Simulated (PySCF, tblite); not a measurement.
Isomers of C3H4Cl (doublet state), one GFN2-xTB conformer each. Single-point energies are computed at B3LYP/pcH-1 (PySCF, gas phase, no added dispersion term), electronic only. GFN2-xTB treats the open shell by occupation alone, and not every SCF solution was tested for stability.

```csv
SMILES,GFN2-xTB relative energy (kcal/mol)
C=C[CH]Cl,0.0
C=[C]CCl,23.3
Cl[C]1CC1,16.2
```

Conformers: `[CH2:1]=[CH:2][CH:3][Cl:4]` (doublet state) with C1–C2–C3–Cl4 180°; `[CH2:1]=[C:2][CH2:3][Cl:4]` (doublet state) with C1–C2–C3–Cl4 0°.

Question: What does B3LYP/pcH-1 give for the same structures?

Answer: 
```
   SMILES  B3LYP/pcH-1 E (Eh)  B3LYP/pcH-1 (kcal/mol)  GFN2-xTB (kcal/mol)  point group
C=C[CH]Cl          -576.87705                     0.0                  0.0           Cs
 C=[C]CCl          -576.83952                    23.5                 23.3           Cs
Cl[C]1CC1          -576.83130                    28.7                 16.2           Cs
```

Both levels put the same isomer lowest; measured from each level's own lowest isomer, the values differ by up to 12.5 kcal/mol (Cl[C]1CC1: 16.2 against 28.7). As drawn, the highest has a three-membered ring, which the lowest lacks.

Question: What happens when harmonic zero-point energies from GFN2-xTB frequencies are added?

Answer: 
```csv
SMILES,ZPE (kcal/mol),electronic (kcal/mol),with ZPE (kcal/mol)
C=C[CH]Cl,35.2,0.0,0.0
C=[C]CCl,34.1,23.5,22.4
Cl[C]1CC1,36.4,28.7,29.9
```

The zero-point energies span 2.3 kcal/mol. The order is unchanged.

Wall time of the runs with 8 atoms in the input: PySCF (3 runs), 13 to 14 s each. They ran on one thread of Arm Neoverse V2. Each time covers all that its run computed. The hosts were shared with other jobs, which can slow a run.
